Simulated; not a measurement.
Program: an electronic-structure code.

The input (input.yaml):

```yaml
crystal:
  periodic: [false, false, false]
  atoms:
    - { symbol: B, position_ang: [0.00263, -0.081111, -0.041705] }
    - { symbol: H, position_ang: [-0.034769, -0.126614, 1.175711] }
    - { symbol: F, position_ang: [1.153208, 0.224054, -0.643534] }
    - { symbol: O, position_ang: [-1.066455, -0.324381, -0.838601] }
    - { symbol: H, position_ang: [-1.863414, -0.538648, -0.323371] }
basis:
  gaussian: { orbitals: def2-SVP }
hamiltonian:
  xc: pbe
md:
  timestep: 0.5
  n_steps: 25
  ensemble: NVE
  temperature: 1000.0
  initial_velocities: maxwell_boltzmann
  seed: 934283
  nose_hoover: { tau: 100.0, chain_length: 5 }
```

Launched with:

```bash
$ dft run input.yaml --threads 1 --pin off --max-ram 2048MiB --backend cpu --events-out ev --progress --plain --runs-dir out
```

Task: What does the program answer?

Result: The input was rejected before any iteration.

```
Error: YAML parse error: error: line 16 column 13: unknown variant `NVE`, expected one of nve, nve_milne, nvt_langevin, nvt_nose_hoover, npt_langevin
  --> <input>:16:13
   |
14 |   timestep: 0.5
15 |   n_steps: 25
16 |   ensemble: NVE
   |             ^ unknown variant `NVE`, expected one of nve, nve_milne, nvt_langevin, nvt_nose_hoover, npt_langevin
17 |   temperature: 1000.0
18 |   initial_velocities: maxwell_boltzmann
```

Run time: the PBE/def2-SVP dynamics run behind this (5 atoms in its input) lasted 0.03 s of wall time on one thread of Arm Neoverse V1. The host was shared, so the time is rough. The program was a development build.
